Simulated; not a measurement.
# Relative stability

Two relaxed structures of C2H3OS (charge -1), singlet (PBE0-D4/def2-TZVPD; forces vanish, vibrations not checked).

A:

| atom | x (Å) | y (Å) | z (Å) |
| --- | --- | --- | --- |
| C1 | -0.1297 | 0.6506 | 0.0138 |
| C2 | 0.4747 | -0.7419 | 0.0321 |
| O3 | 1.7121 | -0.6072 | 0.2943 |
| S4 | 2.8148 | -1.9748 | 0.4162 |
| H5 | -0.9455 | 0.6765 | 0.7459 |
| H6 | 0.5841 | 1.4636 | 0.2191 |
| H7 | -0.5998 | 0.8047 | -0.9647 |

B:

```xyz
7
angstrom
C -0.0659 0.6268 0.2933
C 0.3657 -0.6451 0.1723
O 1.7262 -0.8585 0.3132
S -0.5483 -2.0790 -0.1399
H -1.1163 0.8567 0.1935
H 0.6387 1.4280 0.4919
H 1.8009 -1.8144 0.1910
```

Basis: def2-TZVPPD; cores frozen in the correlated methods. B3LYP uses VWN-RPA correlation.

Problem. Which structure is lower at CCSD(T), and by how much? (Judge from chemistry; the value comes from the calculation.)

Solution. The calculation gives: B, by 66.22 kcal/mol (electronic energy, against the other). By their contacts, A is C₂H₃OS ([CH3][C][O][S]), total charge -1 and B is C₂H₃OS ([CH2][C]([OH])[S]), total charge -1.

All methods give the same order:

| method | E(B) − E(A) (kcal/mol) |
| --- | --- |
| PBE-D4 | -66.98 |
| r2SCAN-D4 | -70.18 |
| PBE0-D4 | -69.94 |
| B3LYP-D4 | -65.26 |
| wB97M-V | -65.25 |
| HF | -61.36 |
| MP2 | -73.90 |
| CCSD | -65.65 |
| CCSD(T) | -66.22 |

The T1 diagnostic stays at or below 0.022. The restricted Hartree–Fock reference is unstable towards an unrestricted one at one or more of these structures.

Labels in which every atom is bracketed show which atoms are joined, not bond orders.

For scale, one of the runs: CCSD(T)/def2-TZVPPD, 216 basis functions, launched by `dft run in.yaml --threads 2 --pin off --events-out ev --progress --plain --max-ram 4352MiB`. The run took 86 s on 2 CPU threads of an Intel Xeon Platinum 8259CL (shared host), with 3.2 GiB of host memory at its peak.
